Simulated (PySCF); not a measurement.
Geometries of 5 isomers of C5H8O, from PBE0-D3(BJ)/def2-SVP geometry optimisation, gas phase (PySCF 2.14.0). One conformer each, no zero-point energy, no frequencies.

**Question.** Which isomer lies lowest at this level?
A.
```xyz
14
angstrom
O     -0.400    2.522   -0.091
C     -0.212    1.336   -0.047
C      1.141    0.641   -0.136
C      0.868   -0.806    0.264
C     -0.574   -1.050   -0.201
C     -1.285    0.264    0.106
H      1.463    0.711   -1.190
H      1.895    1.174    0.461
H      0.926   -0.909    1.361
H      1.584   -1.522   -0.165
H     -0.586   -1.237   -1.289
H     -1.038   -1.923    0.280
H     -2.164    0.496   -0.512
H     -1.618    0.301    1.159
```
B.
```xyz
14
angstrom
C     -1.013   -0.540   -0.340
C     -0.893    0.598    0.688
C      0.514    1.108    0.491
O      0.869    1.283   -0.869
C      1.293    0.094   -0.223
C      0.411   -1.097   -0.507
H     -1.738   -1.309   -0.039
H     -1.353   -0.125   -1.299
H     -0.991    0.225    1.722
H     -1.655    1.380    0.547
H      0.966    1.814    1.198
H      2.376   -0.019   -0.097
H      0.631   -1.884    0.234
H      0.583   -1.528   -1.506
```
C.
```xyz
14
angstrom
C     -1.767    0.415    0.072
C     -0.408   -0.039   -0.414
C      0.364   -1.073    0.448
C      1.600   -0.196    0.293
O      2.769   -0.373    0.469
C      0.779    0.951   -0.283
H     -1.713    0.774    1.113
H     -2.158    1.238   -0.547
H     -2.499   -0.406    0.038
H     -0.478   -0.400   -1.452
H      0.449   -2.111    0.093
H      0.024   -1.090    1.498
H      0.602    1.729    0.481
H      1.176    1.436   -1.187
```
D.
```xyz
14
angstrom
C     -1.652    1.201    0.349
C     -0.531    0.229    0.605
C     -0.171   -0.760   -0.454
C      1.222   -1.045   -0.036
O      2.048   -1.538   -1.028
C      0.749    0.372   -0.147
H     -2.627    0.755    0.599
H     -1.536    2.108    0.962
H     -1.681    1.507   -0.708
H     -0.464   -0.112    1.653
H     -0.678   -1.030   -1.379
H      1.401   -1.469    0.970
H      2.958   -1.398   -0.751
H      1.113    1.173   -0.788
```
E.
```xyz
14
angstrom
C     -1.939    0.807   -0.687
O     -0.820    0.021   -0.971
C     -0.427   -0.760    0.104
C      0.313   -0.179    1.261
C      1.515    0.304    0.515
C      1.000   -1.079    0.289
H     -1.751    1.496    0.158
H     -2.826    0.192   -0.435
H     -2.171    1.398   -1.584
H     -1.147   -1.559    0.350
H      0.156   -0.292    2.333
H      2.445    0.393    1.088
H      1.388    1.051   -0.277
H      1.492   -2.039    0.438
```

**Answer.** A. That is cyclopentanone (`O=C1CCCC1`), 18.5 kcal/mol below the next.

```json
{"SMILES": "O=C1CCCC1", "atoms numbered as above": "[O:1]=[C:2]1[CH2:3][CH2:4][CH2:5][CH2:6]1", "E (Eh)": "-270.07321", "relative (kcal/mol)": "0.0", "relative (kJ/mol)": "0.0", "dipole (D)": "2.87"}
{"SMILES": "CC1CC(=O)C1", "atoms numbered as above": "[CH3:1][CH:2]1[CH2:3][C:4](=[O:5])[CH2:6]1", "E (Eh)": "-270.04376", "relative (kcal/mol)": "18.5", "relative (kJ/mol)": "77.3", "dipole (D)": "2.96"}
{"SMILES": "C1C[C@@H]2O[C@@H]2C1", "atoms numbered as above": "[CH2:1]1[CH2:2][C@@H:3]2[O:4][C@@H:5]2[CH2:6]1", "E (Eh)": "-270.03690", "relative (kcal/mol)": "22.8", "relative (kJ/mol)": "95.3", "dipole (D)": "1.91"}
{"SMILES": "C[C@H]1[C@@H]2[C@@H](O)[C@H]12", "atoms numbered as above": "[CH3:1][C@H:2]1[C@@H:3]2[C@@H:4]([OH:5])[C@H:6]12", "E (Eh)": "-269.98714", "relative (kcal/mol)": "54.0", "relative (kJ/mol)": "226.0", "dipole (D)": "1.18"}
{"SMILES": "CO[C@@H]1[C@@H]2C[C@@H]21", "atoms numbered as above": "[CH3:1][O:2][C@@H:3]1[C@@H:4]2[CH2:5][C@H:6]12", "E (Eh)": "-269.97396", "relative (kcal/mol)": "62.3", "relative (kJ/mol)": "260.6", "dipole (D)": "1.59"}
```

As drawn, the lowest has a C=O bond, which the highest lacks; the highest has a three-membered ring, which the lowest lacks.

Run times: 5 timed runs behind this (PBE0-D3(BJ)/def2-SVP geometry optimisation; inputs of 14 atoms) needed 30 s to 2.7 min of wall time each (median 47 s), on one thread of Arm Neoverse V1 (where recorded). Some hosts were shared with other jobs.
